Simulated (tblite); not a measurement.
C2H2F2N (doublet state).
Bonds: N1–C2 (double), C2–C3, C3–F4, C3–F5. Hydrogens: H6 on C2; H7 on C3.
Bond orders are those of one Lewis drawing.

Computed with GFN2-xTB (tblite), gas phase: L-BFGS steps from a force-field or distance-geometry start until the largest atomic force falls under 0.01 eV/Å.

Step 9: E = -478.0939 eV
```
atom  x, y, z in Å  |  force x, y, z in eV/Å
N1      1.6949    0.2530    0.8362    0.090   0.017   0.049
C2      0.9093   -0.0565   -0.0337   -0.018   0.006   0.027
C3     -0.6235    0.0694    0.0875    0.137  -0.012   0.017
F4     -1.1840   -1.1429   -0.0851   -0.035   0.056  -0.017
F5     -1.0826    0.8714   -0.8917   -0.043  -0.044   0.030
H6      1.2038   -0.4645   -1.0092   -0.081   0.002  -0.011
H7     -0.9146    0.4750    1.0687   -0.049  -0.025  -0.094
```

Step 10: E = -478.0952 eV
```
atom  x, y, z in Å  |  force x, y, z in eV/Å
N1      1.7007    0.2529    0.8369    0.053   0.000  -0.005
C2      0.9128   -0.0552   -0.0316   -0.055   0.005   0.052
C3     -0.6217    0.0695    0.0891    0.110  -0.003   0.016
F4     -1.1805   -1.1438   -0.0854   -0.021   0.068  -0.022
F5     -1.0783    0.8713   -0.8921   -0.037  -0.056   0.031
H6      1.1934   -0.4647   -1.0111   -0.037   0.012   0.012
H7     -0.9232    0.4750    1.0671   -0.013  -0.026  -0.083
```

Step 11: E = -478.0960 eV
```
atom  x, y, z in Å  |  force x, y, z in eV/Å
N1      1.7052    0.2529    0.8373    0.025  -0.012  -0.040
C2      0.9147   -0.0544   -0.0294   -0.047   0.003   0.054
C3     -0.6187    0.0695    0.0901    0.039   0.003   0.007
F4     -1.1791   -1.1430   -0.0861   -0.004   0.045  -0.023
F5     -1.0768    0.8701   -0.8917   -0.020  -0.043   0.014
H6      1.1864   -0.4646   -1.0118   -0.004   0.017   0.028
H7     -0.9284    0.4745    1.0645    0.010  -0.013  -0.040
```

**Question.** Estimate the geometry and energy of step 12. (The exact step hangs on the optimiser's Hessian estimate; all steps are aligned on step 11, rigid shifts and turns removed.)

**Answer.** E = -478.0963 eV, largest force 0.045 eV/Å
```
atom  x, y, z in Å  |  force x, y, z in eV/Å
N1      1.7072    0.2527    0.8368    0.021  -0.013  -0.038
C2      0.9145   -0.0543   -0.0280   -0.019   0.002   0.038
C3     -0.6169    0.0694    0.0904   -0.012   0.003  -0.002
F4     -1.1789   -1.1417   -0.0867    0.000   0.013  -0.019
F5     -1.0769    0.8688   -0.8912   -0.009  -0.020  -0.005
H6      1.1842   -0.4641   -1.0112    0.006   0.014   0.027
H7     -0.9298    0.4740    1.0628    0.012   0.001  -0.001
```

The energy changes by -0.0003 eV. The first-order estimate −F·Δx gives -0.0005 eV and the mean of the old and new forces, exact on a quadratic surface, -0.0003 eV. The step makes an angle of 44° with the force vector and moves no atom by more than 0.002 Å.

What follows is the cost of the whole relaxation. On Arm Neoverse V2, one thread, no GPU, shared host, this took under 0.1 s of wall time.
